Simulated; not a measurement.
The molecule O2, multiplicity 3 (the spin of the measured ground state).

D_e counts from the fitted minimum to each atom's lowest state at the same level, without counterpoise.

Codes used: unnamed code (Gaussian orbitals). Values without a source in brackets are computed.

The comparison value is 503.2 kJ/mol (measured D0 [from 0 K enthalpies of formation in NIST CCCBDB] plus the zero-point energy at CCSD(T)/CBS(aug-cc-pVTZ, aug-cc-pVQZ); spin–orbit terms not removed).

Task: Order these levels by the size of their error in the bond energy D_e, smallest first: BHLYP/def2-TZVPP, B3LYP/def2-TZVPP, PBE/def2-TZVPP, PBE0/def2-TZVPP, B97M-V/def2-TZVPP. Give each level's value less the comparison value.

Result: B97M-V/def2-TZVPP (9.1 kJ/mol), B3LYP/def2-TZVPP (14.6 kJ/mol), PBE0/def2-TZVPP (17.7 kJ/mol), BHLYP/def2-TZVPP (-82.5 kJ/mol), PBE/def2-TZVPP (99.5 kJ/mol)

The program is a quantum-chemistry and plane-wave code.
